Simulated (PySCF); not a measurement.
The vertical singlet excitations below were computed for one of the candidates. Theory: PySCF, TDDFT B3LYP/def2-SVPD, vertical, gas phase, core orbitals frozen in the response. Geometries: GFN2-xTB, one conformer each. Ions are computed without counter-ions or solvent.

```csv
state,E (eV),f
S1,8.09,0.148
S2,8.12,0.0036
S3,8.30,0.0031
S4,8.40,0.0000
S5,8.77,0.0026
S6,8.98,0.020
S7,9.10,0.012
S8,9.10,0.197
```

Triplets computed (Tamm–Dancoff): 6.44, 7.23, 7.76 eV.

Orbital energies (eV): HOMO-3 -15.41, HOMO-2 -15.39, HOMO-1 -14.11, HOMO -13.35, LUMO -4.68, LUMO+1 -4.22, LUMO+2 -3.71.

Question: Which candidate is it? All have the formula [C4H10P]+.
A. `C=C[PH+](C)C`
B. `C[C@@H]1CC[PH2+]1`
C. `C[P+]1(CC1)C`

Answer: C. Its S1, at 8.09 eV, is the highest among the candidates; the nearest of the others has S1 at 7.32 eV. S1 is HOMO→LUMO (82%), HOMO-1→LUMO+1 (10%). Löwdin shares by element: HOMO carbon 47% or more, phosphorus 31% (atoms not listed hold the other 22%); LUMO carbon 39% or more, phosphorus 36% (atoms not listed hold the other 25%). At the same level the other candidates give, for their lowest levels:
- `C[C@@H]1CC[PH2+]1`: 7.03 eV (f 0.018); 7.12 eV (f 0.012); 7.48 eV (f 0.003); 8.05 eV (f 0.028); 8.23 eV (f 0.004); T1 6.39 eV; HOMO -13.96, LUMO -5.88 eV
- `C=C[PH+](C)C`: 7.32 eV (f 0.471); 7.42 eV (f 0.002); 7.75 eV (f 0.001); 7.87 eV (f 0.004); 8.41 eV (f 0.017); T1 4.42 eV; HOMO -12.92, LUMO -5.71 eV

Cost: 3 timed runs behind this (TDDFT B3LYP/def2-SVPD; inputs of 15 atoms) took 26 to 57 s of wall time each, on one thread of Arm Neoverse V1 (where recorded). Some hosts were shared with other jobs.
